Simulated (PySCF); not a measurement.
Isomers of C4H11N. Level of theory: TDDFT B3LYP/def2-SVPD, vertical, gas phase, core orbitals frozen in the response in PySCF 2.14.0, density-fitted response routines. Geometries: GFN2-xTB; one conformer of each isolated species. Triplets are in the Tamm–Dancoff approximation.

A. `CNC(C)C`
B. `CC(C)(C)N`
C. `CCN(C)C`

Lowest singlet levels (six at most, fewer where fewer were computed) with oscillator strengths:

1. 5.90 eV (f 0.034); 7.09 eV (f 0.001); 7.10 eV (f 0.001); 7.44 eV (f 0.009); 7.74 eV (f 0.023); 7.79 eV (f 0.005); T1 5.70 eV
2. 5.60 eV (f 0.023); 6.20 eV (f 0.028); 6.38 eV (f 0.010); 6.87 eV (f 0.079); 7.24 eV (f 0.052); 7.44 eV (f 0.012); T1 5.43 eV
3. 5.71 eV (f 0.007); 6.45 eV (f 0.019); 6.57 eV (f 0.014); 6.86 eV (f 0.095); 7.37 eV (f 0.017); 7.88 eV (f 0.006); T1 5.52 eV

Question: Which spectrum belongs to which structure?

Answer: 1 = B, 2 = C, 3 = A.
- A: S1 at 5.71 eV, HOMO→LUMO (95%); Löwdin shares by element: HOMO nitrogen 60%, carbon 19% or more, hydrogen 5% or more (atoms not listed hold the other 16%); LUMO carbon 37% or more, hydrogen 10% or more (atoms not listed hold the other 53%); HOMO -6.22 and LUMO 0.47 eV.
- B: S1 at 5.90 eV, HOMO→LUMO (97%); Löwdin shares by element: HOMO nitrogen 62%, carbon 18% or more, hydrogen 6% or more; LUMO carbon 36% or more, hydrogen 7% or more (atoms not listed hold the other 56%); HOMO -6.60 and LUMO 0.26 eV; point group Cs.
- C: S1 at 5.60 eV, HOMO→LUMO (98%); Löwdin shares by element: HOMO nitrogen 58%, carbon 23% or more (atoms not listed hold the other 19%); LUMO carbon 48% (atoms not listed hold the other 52%); HOMO -5.96 and LUMO 0.51 eV.
A and C have S1 within 0.12 eV of each other; their strongest listed levels stand at 6.86 eV (f 0.095) and 6.87 eV (f 0.079).

Cost: 3 timed runs behind this (TDDFT B3LYP/def2-SVPD; inputs of 16 atoms) took 22 to 39 s of wall time each, on one thread (processor not recorded).
